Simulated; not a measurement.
The input, for the program:

```yaml
crystal:
  periodic: [false, false, false]
  atoms:
    - {symbol: Ge, position_ang: [0.000000, 0.000000, 0.000000]}
    - {symbol: B, position_ang: [0.000000, 0.000000, 1.977400]}
basis:
  gaussian: {orbitals: aug-cc-pVTZ}
magnetization: {spin_polarized: false, initial_magnetization: 3}
correlation: {method: fci, electrons: all}
output: {forces: true}
```

```sh
$ dft run in.yaml --threads 1 --pin off --events-out ev --progress --plain --max-ram 2393MiB
```

Task: One thing in this input was set wrong on purpose, beside settings that are merely unusual. What is the gravest fault, and what does the program do?

Result: Too large for memory. How the run ends: out of memory.
```
1148 factors; integrals over basis functions are off by at most 1.6e-7 eV
mean field evaluation 1: about -57142.1464 eV, gradient 6.2e0 eV
mean field evaluation 2: about -57142.1523 eV, gradient 6.2e0 eV
mean field evaluation 4: about -57142.7449 eV, gradient 2.3e0 eV
mean field evaluation 8: about -57142.9221 eV, gradient 5.5e-1 eV
mean field evaluation 16: about -57142.9409 eV, gradient 2.5e-6 eV
mean field evaluation 32: about -57142.9401 eV, gradient 1.1e-1 eV
mean field -57142.94089117 eV, -2099.9643448740 hartree, gradient 2.6e-6 eV, S^2 3.750000; 3 other end points of the search recorded, 0 dependent functions left out
reference -57142.94089117 eV, -2099.9643448740 hartree; 20, 17 occupied and 85, 88 virtual orbitals, 1148 factors
Error: with the densities for the forces the run needs 9.83 GiB of the host's memory, and 2.33 GiB are given
refused for memory
```

Time and hardware: the run behind this (2 atoms in its input) lasted 11 s of wall time on one thread of Arm Neoverse N1. The machine was shared, so the time is rough. The program was a development build.
